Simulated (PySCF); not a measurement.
**H2NO (SMILES N[O]) at UB3LYP/STO-3G**

What is the energy change on altering one bond length of H2NO at UB3LYP/STO-3G? Input form: a Python script.

The results are computed with PySCF 2.14.0.

12 further runs of the same task are left out: 3 that didn't finish, 9 set aside as unsound or not needed.

## (1) The molecule

The species is H2NO (4 atoms), meant as a doublet with charge 0. As SMILES, `N[O]`. Geometry: relaxed at GFN2-xTB.

Bond lengths: N1–O2 1.277 Å, N1–H3 1.017 Å, N1–H4 1.017 Å. Angles: O2–N1–H3 118.4°, O2–N1–H4 118.4°, H3–N1–H4 119.4°.

## (2) The energy at UB3LYP/STO-3G

Input file start.xyz:

```xyz
4
H2NO
N     -0.015110     0.041110    -0.107550
O      0.804330     0.357230     0.819800
H     -0.968410     0.390510    -0.050090
H      0.179190    -0.788850    -0.662160
```

Input file calc.py:

```python
# N[O]
from pyscf import gto, dft

mol = gto.Mole()
mol.atom = 'start.xyz'
mol.charge = 0
mol.basis = 'sto-3g'
mol.max_memory = 1860
mol.verbose = 4
mol.spin = 1
mol.build()

myscf = dft.UKS(mol, xc='b3lyp')
myscf.conv_tol = 1e-10
myscf.grids.level = 5
myscf.kernel()
if not myscf.converged:
    myscf = myscf.newton().run(myscf.mo_coeff, myscf.mo_occ)

e_tot = myscf.e_tot
print('E(%s) = %.9f' % ('B3LYP', e_tot))
```

On the command line:

```bash
$ OMP_NUM_THREADS=1 python calc.py
```

What it wrote:

```text
PySCF version 2.14.0

[INPUT] num. atoms = 4
[INPUT] num. electrons = 17
[INPUT] charge = 0
[INPUT] spin (= nelec alpha-beta = 2S) = 1
[INPUT] symmetry False subgroup None
[INPUT] Mole.unit = angstrom
[INPUT] Symbol           X                Y                Z      unit          X                Y                Z       unit  Magmom
[INPUT]  1 N     -0.015110000000   0.041110000000  -0.107550000000 AA   -0.028553761742   0.077686640981  -0.203240044697 Bohr   0.0
[INPUT]  2 O      0.804330000000   0.357230000000   0.819800000000 AA    1.519963413771   0.675066863478   1.549197476918 Bohr   0.0
[INPUT]  3 H     -0.968410000000   0.390510000000  -0.050090000000 AA   -1.830029676290   0.737956948904  -0.094656381579 Bohr   0.0
[INPUT]  4 H      0.179190000000  -0.788850000000  -0.662160000000 AA    0.338620024261  -1.490710453363  -1.251301050642 Bohr   0.0

[... 78 lines left out ...]
converged SCF energy = -129.2895759749  <S^2> = 0.75065435  2S+1 = 2.0006542
E(B3LYP) = -129.289575975
```

Wall time 2.9 s (1 thread of Arm Neoverse V1, shared host); peak memory 0.18 GiB.

## (3) The distorted shape

Input file calc.py:

```python
from pyscf import gto, dft

system = gto.M(
    atom=[
    ('N', (-0.364841, 1.534999, 0.890722)),
    ('O', (0.454599, 1.851119, 1.818072)),
    ('H', (-1.318141, 1.884399, 0.948182)),
    ('H', (0.179190, -0.788850, -0.662160)),
],
    spin=1,
    max_memory=1860,
    basis='sto-3g',
    verbose=3,
)

calc0 = dft.UKS(system)
calc0.xc = 'b3lyp'
calc0.conv_tol = 1e-10
calc0.grids.level = 5
calc0.kernel()
if not calc0.converged:
    calc0 = calc0.newton().run(calc0.mo_coeff, calc0.mo_occ)

e_tot = calc0.e_tot
print('E = %.10f Eh' % e_tot)
```

On the command line:

```bash
$ OMP_NUM_THREADS=1 python calc.py
```

What it wrote:

```text
converged SCF energy = -129.15200934341  <S^2> = 0.75020534  2S+1 = 2.0002053
E = -129.1520093434 Eh
```

Run time: 3.9 s. Hardware: 1 thread of Arm Neoverse V1, shared host; peak memory 0.18 GiB.

## (4) Summary of results

Level: UB3LYP/STO-3G.

| quantity | value |
| --- | --- |
| first shape: total energy | -129.28958 Eh |
| first shape: dipole moment | 2.09 D |
| first shape: HOMO energy (highest over α and β) | -2.54 eV |
| first shape: LUMO energy (lowest over α and β) | 2.74 eV |
| first shape: ⟨S²⟩ | 0.751 |
| distorted shape: total energy | -129.15201 Eh |
| distorted shape: dipole moment | 1.55 D |
| distorted shape: HOMO energy (highest over α and β) | -3.51 eV |
| distorted shape: LUMO energy (lowest over α and β) | -0.22 eV |
| distorted shape: ⟨S²⟩ | 0.750 |
| energy change with the N1–H4 bond stretched from 1.017 to 2.847 Å | 3.743 eV |

With the N1–H4 bond stretched from 1.017 to 2.847 Å the energy rises by 3.74 eV (86 kcal/mol). The first shape isn't relaxed at this level, so the change isn't measured from a minimum. The minimal basis adds a large error of its own. Mulliken charges (distorted shape) run from -0.12 on N1 to +0.17 on H3; they depend strongly on the basis.
